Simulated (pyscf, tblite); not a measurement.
## Routes from water (H₂O) + HO–Sn:–OH [singlet]

Candidate steps break at most two bonds and form at most two. Each was searched with GFN2-xTB (tblite) first. Optimised with ωB97X-D3(BJ)/def2-SVP in PySCF. Correlated levels are frozen-core, on RHF or UHF. ΔMP2 is the change of the MP2 total energy from the triple- to the quadruple-zeta basis. Energies: CCSD(T)/def2-TZVPP + ΔMP2(QZVPP), kcal/mol, from the separated reactants, singlet surface; ΔG‡ with ideal gas, 1 atm, RRHO with modes under 100 cm⁻¹ raised to 100, one conformer, R ln 2 for chiral ones without a mode under 150 cm⁻¹.

| products | type | ΔE‡ | ΔE | ΔG‡ 298 K | ΔG‡ 900 K | ν‡ (cm⁻¹) |
|---|---|---|---|---|---|---|
| HO–Sn:–OH [singlet] + H₂O | four-centre exchange | -5.6 | 0.0 | – | – | 850i |
| HO–SnH(OH)–OH | insertion | 48.0 | +2.9 | 55.1 | 74.3 | 1372i |
| O=SnH–OH + H₂O | concerted two-bond exchange | 74.5 | +61.6 | 82.6 | 104.2 | 1130i |

A dash marks a saddle under its separated products, where this table gives no free-energy barrier. Row 1: On the reactant side the descent ends in an adduct with a O–Sn contact, 15.4 kcal/mol under the separated species and 7.3 kcal/mol under the saddle at ωB97X-D3(BJ)/def2-TZVP. On the product side the descent ends in an adduct with a O–Sn contact, 12.8 kcal/mol under the separated species and 4.8 kcal/mol under the saddle at ωB97X-D3(BJ)/def2-TZVP. Row 2: On the reactant side the descent ends in an adduct with a O–Sn contact, 13.4 kcal/mol under the separated species and 60.7 kcal/mol under the saddle at ωB97X-D3(BJ)/def2-TZVP. Row 3: On the reactant side the descent ends in a complex, 6.1 kcal/mol under the separated species and 80.9 kcal/mol under the saddle at ωB97X-D3(BJ)/def2-TZVP. On the product side the descent ends in an adduct with a O–Sn contact (not fully relaxed), 20.0 kcal/mol under the separated species and 31.4 kcal/mol under the saddle at ωB97X-D3(BJ)/def2-TZVP. 

Candidates for which no direct saddle was found, with how the search ended (this doesn't prove that none exists):
- O=Sn(OH)–OH + H₂: products over 85 kcal/mol up at GFN2-xTB; not searched further

Plain bond fissions and candidates not yet searched are not listed, and one of them may be faster. Each barrier is that of the saddle found; lower ones may exist. The CCSD(T) − MP2 part came from the unnamed code, without density fitting, on the same reference. The frozen core leaves the outer d or s,p core shells of the metals and heavy elements correlated in the MP2 and CC values, and def2-TZVPP describes them poorly, which can shift differences by a few kcal/mol. Elements past Kr carry the def2 core potentials, without spin-orbit coupling.
